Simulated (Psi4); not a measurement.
# BNH2Cl (SMILES N[B]Cl): UB3LYP/def2-SVP (density fitting with cc-pvqz-jkfit, sweep point 5)

What is the vertical doublet–quartet gap of BNH2Cl at UB3LYP/def2-SVP (density fitting with cc-pvqz-jkfit, sweep point 5)? 

The calculation is run with Psi4 1.11.

2 further runs of the same task are left out: 2 set aside as unsound or not needed.

## (1) The system as given

The species is BNH2Cl (5 atoms), meant as a doublet with charge 0. SMILES: `N[B]Cl`. The shape is that of a PBE0-D4/def2-TZVP optimisation. This is one conformer, not always the lowest.

Bond lengths: N1–B2 1.376 Å, B2–Cl3 1.746 Å, N1–H4 1.005 Å, N1–H5 1.010 Å. Angles: N1–B2–Cl3 124.3°, B2–N1–H4 122.3°, B2–N1–H5 123.4°, H4–N1–H5 114.3°.

## (2) The energy at UB3LYP/def2-SVP (density fitting with cc-pvqz-jkfit, sweep point 5)

The input, input.inp:

```
memory 1.6 GB

molecule m {
  0 2
  N     -0.63116853     0.77875614    -0.48509270
  B     -0.18594905    -1.02914485     1.33112308
  Cl     2.53828013    -2.88410001     1.48267912
  H     -2.22364073     1.81394811    -0.51608420
  H      0.59677551     1.18126780    -1.89085996
  units au
  symmetry c1
}

set basis def2-SVP
set reference uks
set puream true
set scf_type df
set dft_radial_points 99
set dft_spherical_points 590
set df_basis_scf cc-pvqz-jkfit
set maxiter 150

energy('b3lyp')
print_variables()
```

On the command line:

```console
$ psi4 -i input.inp -o input.out -n 1
```

input.out, shortened:

```text
[...]
  Running in c1 symmetry.
[...]
  Nuclear repulsion =   77.618076106379149
[...]
  Multiplicity = 2
[...]
  Nalpha       = 16
  Nbeta        = 15
[...]
    Number of basis functions: 56
[...]
   @DF-UKS iter   1:  -540.58757827161855   -7.69876e-02   1.31203e-02 ADIIS/DIIS
[...]
   @DF-UKS iter   9:  -540.83075494005436   -3.55138e-08   6.94620e-07 DIIS
[...]
   @S^2 Observed:                7.523859869E-01
[...]
    Orbital Energies [Eh]
    ---------------------
    Alpha Occupied:
       1A   -101.494268     2A    -14.344665     3A     -9.449670
       4A     -7.216127     5A     -7.210185     6A     -7.209885
       7A     -6.807069     8A     -0.882118     9A     -0.823455
      10A     -0.533564    11A     -0.529357    12A     -0.426888
      13A     -0.355173    14A     -0.333110    15A     -0.296235
      16A     -0.195423
    Alpha Virtual:
      17A      0.010829    18A      0.050727    19A      0.094988
      20A      0.147062    21A      0.193331    22A      0.220367
      23A      0.301181    24A      0.301362    25A      0.464972
[...]
  @DF-UKS Final Energy:  -540.83075494005436
   => Energetics <=
    Nuclear Repulsion Energy =             77.6180761063791493
    One-Electron Energy =                -897.9476595861719943
    Two-Electron Energy =                 311.7462127915135852
    DFT Exchange-Correlation Energy =     -32.2473842517750455
    Empirical Dispersion Energy =           0.0000000000000000
    VV10 Nonlocal Energy =                  0.0000000000000000
    Total Energy =                       -540.8307549400543621
[...]
 Multipole Moments:
 ------------------------------------------------------------------------------------
     Multipole            Electronic (a.u.)      Nuclear  (a.u.)        Total (a.u.)
 ------------------------------------------------------------------------------------
 L = 1.  Multiply by 2.5417464519 to convert [e a0] to [Debye]
 Dipole X            :          1.7045895           -1.9437844           -0.2391949
 Dipole Y            :         -2.6443578            3.4036577            0.7592999
 Dipole Z            :          1.8613324           -2.5847534           -0.7234210
 Magnitude           :                                                    1.0756804
[...]
```

Wall time 5.7 s (1 thread of AMD EPYC 9R45 (Zen 5), shared host); peak memory 0.62 GiB.

## (3) The quartet at the same level

The input, calc.in:

```
memory 1600 MB

molecule geom {
  0 4
  N     -0.63116853     0.77875614    -0.48509270
  B     -0.18594905    -1.02914485     1.33112308
  Cl     2.53828013    -2.88410001     1.48267912
  H     -2.22364073     1.81394811    -0.51608420
  H      0.59677551     1.18126780    -1.89085996
  units bohr
  symmetry c1
}

set globals {
  basis def2-SVP
  reference uks
  puream true
  scf_type df
  dft_radial_points 99
  dft_spherical_points 590
  df_basis_scf cc-pvqz-jkfit
  maxiter 150
}

E = energy('b3lyp')
print_variables()
```

On the command line:

```console
$ psi4 calc.in calc.out -n 1
```

calc.out, shortened:

```text
[...]
  Running in c1 symmetry.
[...]
  Nuclear repulsion =   77.618076106379149
[...]
  Multiplicity = 4
[...]
  Nalpha       = 17
  Nbeta        = 14
[...]
    Number of basis functions: 56
[...]
   @DF-UKS iter   1:  -540.17354247121148    3.37048e-01   1.53282e-02 DIIS/ADIIS
[...]
   @DF-UKS iter  11:  -540.59797646101356   -4.80634e-09   1.06936e-07 DIIS
[...]
   @S^2 Observed:                3.754876192E+00
[...]
    Orbital Energies [Eh]
    ---------------------
    Alpha Occupied:
       1A   -101.510562     2A    -14.431231     3A     -9.464009
       4A     -7.230130     5A     -7.228197     6A     -7.223138
       7A     -6.738695     8A     -0.959016     9A     -0.834665
      10A     -0.592542    11A     -0.578879    12A     -0.430874
      13A     -0.427488    14A     -0.350281    15A     -0.337861
      16A     -0.171023    17A     -0.068451
    Alpha Virtual:
      18A      0.017843    19A      0.065424    20A      0.139026
      21A      0.192606    22A      0.232762    23A      0.299183
      24A      0.322583    25A      0.456139    26A      0.493939
[...]
  @DF-UKS Final Energy:  -540.59797646101356
   => Energetics <=
    Nuclear Repulsion Energy =             77.6180761063791493
    One-Electron Energy =                -897.2016735147467443
    Two-Electron Energy =                 311.2213080866614519
    DFT Exchange-Correlation Energy =     -32.2356871393074229
    Empirical Dispersion Energy =           0.0000000000000000
    VV10 Nonlocal Energy =                  0.0000000000000000
    Total Energy =                       -540.5979764610135589
[...]
 Multipole Moments:
 ------------------------------------------------------------------------------------
     Multipole            Electronic (a.u.)      Nuclear  (a.u.)        Total (a.u.)
 ------------------------------------------------------------------------------------
 L = 1.  Multiply by 2.5417464519 to convert [e a0] to [Debye]
 Dipole X            :          1.8789174           -1.9437844           -0.0648670
 Dipole Y            :         -2.1954881            3.4036577            1.2081696
 Dipole Z            :          1.1951330           -2.5847534           -1.3896203
 Magnitude           :                                                    1.8425326
[...]
```

Run time: 6.6 s. Hardware: 1 thread of AMD EPYC 9R45 (Zen 5), shared host; peak memory 0.62 GiB.

## (4) What came out

At UB3LYP/def2-SVP (density fitting with cc-pvqz-jkfit, sweep point 5):

| quantity | value |
| --- | --- |
| doublet: total energy | -540.83075 Eh |
| doublet: dipole moment | 2.73 D |
| doublet: HOMO energy (highest over α and β) | -5.32 eV |
| doublet: LUMO energy (lowest over α and β) | -1.44 eV |
| doublet: ⟨S²⟩ | 0.752 |
| quartet: total energy | -540.59798 Eh |
| quartet: dipole moment | 4.68 D |
| quartet: HOMO energy (highest over α and β) | -1.86 eV |
| quartet: ⟨S²⟩ | 3.755 |
| vertical energy of the quartet above the doublet | 6.334 eV |

At this shape the quartet lies 6.33 eV (611 kJ/mol) above the doublet.
